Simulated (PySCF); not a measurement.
# C2H3N (isocyanomethane): levels of theory compared

We compute a comparison of 6 runs (HF/3-21G, HF/aug-cc-pVDZ, B3LYP/3-21G, B3LYP/6-31G*, PBE0/def2-SVP) of C2H3N (isocyanomethane). The job is set up through a Python script.

Program for the calculation: PySCF 2.14.0.

## 1. The structure to begin with

The species is C2H3N (6 atoms), meant as a singlet with charge 0. SMILES: `[C-]#[N+]C`. Geometry: relaxed at PBE0-D4/def2-TZVP.

Bond lengths: C1–N2 1.164 Å, N2–C3 1.409 Å, C3–H4 1.091 Å, C3–H5 1.091 Å, C3–H6 1.091 Å. Angles: C1–N2–C3 180.0°, N2–C3–H4 109.9°, N2–C3–H5 109.9°, N2–C3–H6 109.9°, H4–C3–H5 109.1°, H4–C3–H6 109.1°, H5–C3–H6 109.1°.

## 2. Energy and forces at HF/3-21G (run 1)

Contents of job.py:

```python
import pyscf.grad
from pyscf import gto

system = gto.M(
    atom=[
    ('C', (0.799440, -1.723200, 0.884040)),
    ('N', (0.355210, -0.765800, 0.392860)),
    ('C', (-0.182520, 0.393390, -0.201820)),
    ('H', (-1.130780, 0.156250, -0.686030)),
    ('H', (0.510850, 0.783150, -0.948300)),
    ('H', (-0.352210, 1.156210, 0.559240)),
],
    basis='3-21g',
    verbose=3,
    spin=0,
    max_memory=1860,
    charge=0,
)

mf = system.RHF()
mf.conv_tol = 1e-10
mf.kernel()
if not mf.converged:
    mf = mf.newton().run(mf.mo_coeff, mf.mo_occ)

e_final = mf.e_tot
print('E = %.10f Eh' % e_final)
grad = mf.Gradients().kernel()
mf.analyze()
```

Run with:

```
$ OMP_NUM_THREADS=1 python job.py
```

What it wrote:

```text
converged SCF energy = -131.158620298914
E = -131.1586202989 Eh
--------------- RHF gradients ---------------
         x                y                z
0 C     0.0040876481    -0.0088037147     0.0045171516
1 N    -0.0099028847     0.0213458063    -0.0109511734
2 C     0.0077360177    -0.0167018027     0.0085676035
3 H    -0.0056890113    -0.0020050689    -0.0027629834
4 H     0.0045844502     0.0019142815    -0.0044020835
5 H    -0.0008162200     0.0042504985     0.0050314851
----------------------------------------------
**** MO energy ****
MO #1   energy= -15.5206267683119  occ= 2
MO #2   energy= -11.2439301871624  occ= 2
MO #3   energy= -11.2137489508736  occ= 2
MO #4   energy= -1.27473120421244  occ= 2
MO #5   energy= -1.03141644866574  occ= 2
MO #6   energy= -0.738468348587661 occ= 2
MO #7   energy= -0.641107415278532 occ= 2
MO #8   energy= -0.641103398932899 occ= 2
MO #9   energy= -0.465915874685834 occ= 2
MO #10  energy= -0.465912981694724 occ= 2
MO #11  energy= -0.457152940567533 occ= 2
MO #12  energy= 0.212892438358348  occ= 0
MO #13  energy= 0.212892850487882  occ= 0
MO #14  energy= 0.270530451880704  occ= 0
MO #15  energy= 0.348215245186902  occ= 0
MO #16  energy= 0.348218647191128  occ= 0
MO #17  energy= 0.378631072496918  occ= 0
MO #18  energy= 0.590923384165237  occ= 0
MO #19  energy= 0.823131049013302  occ= 0
MO #20  energy= 0.9142995453327    occ= 0
MO #21  energy= 0.914303751475467  occ= 0
MO #22  energy= 1.04805151724963   occ= 0
MO #23  energy= 1.04805695324785   occ= 0
MO #24  energy= 1.22733622824808   occ= 0
MO #25  energy= 1.27177710047205   occ= 0
MO #26  energy= 1.28013218222896   occ= 0
MO #27  energy= 1.28013790821655   occ= 0
MO #28  energy= 1.49999774642412   occ= 0
MO #29  energy= 1.54474764501819   occ= 0
MO #30  energy= 1.54475994313466   occ= 0
MO #31  energy= 1.88671885335285   occ= 0
MO #32  energy= 2.29928828718353   occ= 0
MO #33  energy= 2.79894574487169   occ= 0
 ** Mulliken atomic charges  **
charge of    0C =     -0.07186
charge of    1N =     -0.16040
charge of    2C =     -0.11920
charge of    3H =      0.11715
charge of    4H =      0.11715
charge of    5H =      0.11715
Dipole moment(X, Y, Z, Debye): -1.32975,  2.86649, -1.47056
```

It took 2.5 s on 1 thread of Intel Xeon at 2.50GHz (Skylake/Cascade Lake), shared host; peak memory 0.12 GiB.

## 3. Energy and gradient at HF/aug-cc-pVDZ (run 2)

Contents of run.py:

```python
from pyscf import gto

mol = gto.M(
    atom=[
    ('C', (0.799440, -1.723200, 0.884040)),
    ('N', (0.355210, -0.765800, 0.392860)),
    ('C', (-0.182520, 0.393390, -0.201820)),
    ('H', (-1.130780, 0.156250, -0.686030)),
    ('H', (0.510850, 0.783150, -0.948300)),
    ('H', (-0.352210, 1.156210, 0.559240)),
],
    max_memory=1860,
    charge=0,
    basis='aug-cc-pvdz',
    spin=0,
    verbose=4,
)

mf = mol.RHF()
mf.conv_tol = 1e-10
mf.kernel()
if not mf.converged:
    mf = mf.newton().run(mf.mo_coeff, mf.mo_occ)

energy = mf.e_tot
print('E(%s) = %.9f' % ('HF', energy))
grad = mf.nuc_grad_method().kernel()
dip = mf.dip_moment()
pop, q = mf.mulliken_pop()
```

Run with:

```
$ OMP_NUM_THREADS=1 python run.py
```

What it wrote:

```text
PySCF version 2.14.0

[... 60 lines left out ...]
converged SCF energy = -131.911439058016
[... 13 lines left out ...]
Dipole moment(X, Y, Z, Debye): -1.39125,  2.99895, -1.53852
[... 103 lines left out ...]
charge of    5H =     -0.06182
```

Wall time 13 s (1 thread of Intel Xeon at 2.50GHz (Skylake/Cascade Lake), shared host); peak memory 0.2 GiB.

Run 3 isn't shown in full; the table further down has it.

## 4. Energy and gradient at B3LYP/6-31G(d) (spherical functions) (run 4)

Contents of calc.py:

```python
# isocyanomethane
import pyscf.grad
from pyscf import gto, dft

system = gto.Mole()
system.atom = '''
C      1.510723    -3.256376     1.670593
N      0.671250    -1.447152     0.742398
C     -0.344913     0.743399    -0.381385
H     -2.136865     0.295270    -1.296409
H      0.965367     1.479939    -1.792027
H     -0.665580     2.184920     1.056810
'''
system.spin = 0
system.unit = 'bohr'
system.max_memory = 1860
system.basis = '6-31g*'
system.verbose = 4
system.charge = 0
system.build()

mf = dft.RKS(system, xc='b3lyp')
mf.grids.level = 5
mf.conv_tol = 1e-10
mf.kernel()
if not mf.converged:
    mf = mf.newton().run(mf.mo_coeff, mf.mo_occ)

e_tot = mf.e_tot
print(f'total energy: {e_tot:.8f} hartree')
grad = mf.Gradients().kernel()
dip = mf.dip_moment()
pop, q = mf.mulliken_pop()
```

Run with:

```
$ OMP_NUM_THREADS=1 python calc.py
```

What it wrote:

```text
PySCF version 2.14.0

[... 72 lines left out ...]
converged SCF energy = -132.712684781873
total energy: -132.71268478 hartree
[... 13 lines left out ...]
Dipole moment(X, Y, Z, Debye): -1.38826,  2.99250, -1.53521
[... 55 lines left out ...]
charge of    5H =      0.19487
```

Run time: 15 s. Hardware: 1 thread of Intel Xeon at 2.50GHz (Skylake/Cascade Lake), shared host; peak memory 0.51 GiB.

Run 5 isn't shown in full; the table further down has it.

## 5. Energy and forces at PBE0/def2-SVP (run 6)

Contents of run.py:

```python
import pyscf.grad
from pyscf import gto, dft

mol = gto.M(
    atom='''
C      1.510723    -3.256376     1.670593
N      0.671250    -1.447152     0.742398
C     -0.344913     0.743399    -0.381385
H     -2.136865     0.295270    -1.296409
H      0.965367     1.479939    -1.792027
H     -0.665580     2.184920     1.056810
''',
    unit='bohr',
    basis='def2-svp',
    max_memory=1860,
    charge=0,
    verbose=3,
)

ks = dft.RKS(mol)
ks.xc = 'pbe0'
ks.conv_tol = 1e-10
ks.grids.level = 5
ks.kernel()
if not ks.converged:
    ks = ks.newton().run(ks.mo_coeff, ks.mo_occ)

etot = ks.e_tot
print(f'total energy: {etot:.8f} hartree')
grad = ks.Gradients().kernel()
ks.analyze()
```

Run with:

```
$ OMP_NUM_THREADS=1 python run.py
```

What it wrote:

```text
converged SCF energy = -132.454912573693
[... 11 lines left out ...]
MO #1   energy= -14.42830685419    occ= 2
[... 6 lines left out ...]
MO #8   energy= -0.495608832950732 occ= 2
[... 6 lines left out ...]
MO #15  energy= 0.138844471656891  occ= 0
[... 6 lines left out ...]
MO #22  energy= 0.491359579177725  occ= 0
[... 6 lines left out ...]
MO #29  energy= 0.851537806720226  occ= 0
[... 6 lines left out ...]
MO #36  energy= 1.49780078714508   occ= 0
[... 6 lines left out ...]
MO #43  energy= 1.77286412016628   occ= 0
[... 6 lines left out ...]
MO #50  energy= 2.37064697072982   occ= 0
[... 6 lines left out ...]
MO #57  energy= 3.62425804781616   occ= 0
[... 7 lines left out ...]
Dipole moment(X, Y, Z, Debye): -1.48780,  3.20706, -1.64529
```

Wall time 23 s (1 thread of Intel Xeon at 2.50GHz (Skylake/Cascade Lake), shared host); peak memory 0.58 GiB.

## 6. The series

```
run                               level  integration grid  Cartesian functions  energy (Eh)  dipole moment (D)  HOMO energy (eV)  LUMO energy (eV)  wall time
  1                            HF/3-21G                 –                   no  -131.158620               3.49            -12.44              5.79      2.5 s
  2                      HF/aug-cc-pVDZ                 –                   no  -131.911439               3.65            -12.83              0.77       13 s
  3                         B3LYP/3-21G                 5                   no  -131.984430               3.73             -7.72              1.26       11 s
  4  B3LYP/6-31G* (spherical functions)                 5                   no  -132.712685               3.64             -7.95              1.08       15 s
  5  B3LYP/6-31G* (Cartesian functions)                 5                  yes  -132.716103               3.64             -7.97              1.07       14 s
  6                       PBE0/def2-SVP                 5                   no  -132.454913               3.90             -8.42              0.99       23 s
```

## 7. Outcome

```
                       quantity          value
            run 6: total energy  -132.45491 Eh
           run 6: dipole moment         3.90 D
             run 6: HOMO energy       -8.42 eV
             run 6: LUMO energy        0.99 eV
           run 6: HOMO–LUMO gap        9.41 eV
run 6: largest force on an atom     0.941 eV/Å
```

The dipole moment (its size) runs from 3.49 D (HF/3-21G) to 3.90 D (PBE0/def2-SVP). The two ends differ in method and basis. The HOMO–LUMO gap runs from 8.98 eV (B3LYP/3-21G) to 18.23 eV (HF/3-21G). Exact exchange widens orbital gaps. Totals of different functionals can't be ranked against each other. All runs together took 78 s, the longest 23 s.
